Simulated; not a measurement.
Geometry (Å), basis def2-TZVPD:
```xyz
5

C     -0.01834    -0.04096    -1.20036
C      0.00307     0.01730     0.18214
N      0.02262     0.11861     1.35580
H      0.88545    -0.36827    -1.70388
H     -0.95215    -0.32001    -1.67745
```

Output of a run of the program:

```
Functional definition: PBE-QIDH
integrals: 0.10 GiB planned
849 factors; integrals over basis functions are off by at most 1.1e-3 eV
mean field: 0.41 GiB planned
mean field evaluation 1: about -3585.4053 eV, gradient 2.3e1 eV
mean field evaluation 2: about -3585.4060 eV, gradient 2.3e1 eV
mean field evaluation 4: about -3586.7193 eV, gradient 4.3e0 eV
mean field evaluation 8: about -3586.7679 eV, gradient 2.3e-1 eV
mean field evaluation 16: about -3586.7683 eV, gradient 1.0e-4 eV
mean field -3586.76832619 eV, -131.8113047884 hartree, gradient 2.4e-6 eV, S^2 0.000000; 0 other end points of the search recorded, 0 dependent functions left out
3 core orbitals not correlated
reference -3586.76833720 eV, -131.8113051931 hartree; 8, 8 occupied and 118, 118 virtual orbitals, 849 factors
second order -16.14763197 eV of doubles, -0.00000000 eV of singles
Total energy: -3592.15088119 eV, -132.0091100362 hartree
```

**Question.** Write an input that produces this run.

**Answer.** One answer among several that fit: 
Input:
```yaml
crystal:
  periodic: [false, false, false]
  atoms:
    - {symbol: C, position_ang: [-0.01834054, -0.04095923, -1.20035978]}
    - {symbol: C, position_ang: [0.00307410, 0.01730012, 0.18214472]}
    - {symbol: N, position_ang: [0.02261523, 0.11860536, 1.35580394]}
    - {symbol: H, position_ang: [0.88544576, -0.36826819, -1.70388387]}
    - {symbol: H, position_ang: [-0.95215375, -0.32001471, -1.67745335]}
basis:
  gaussian:
    orbitals: def2-TZVPD
hamiltonian:
  xc: {name: PBE-QIDH}
total_charge: -1
magnetization: {spin_polarized: false}
correlation: {electrons: outside_noble_gas}
```
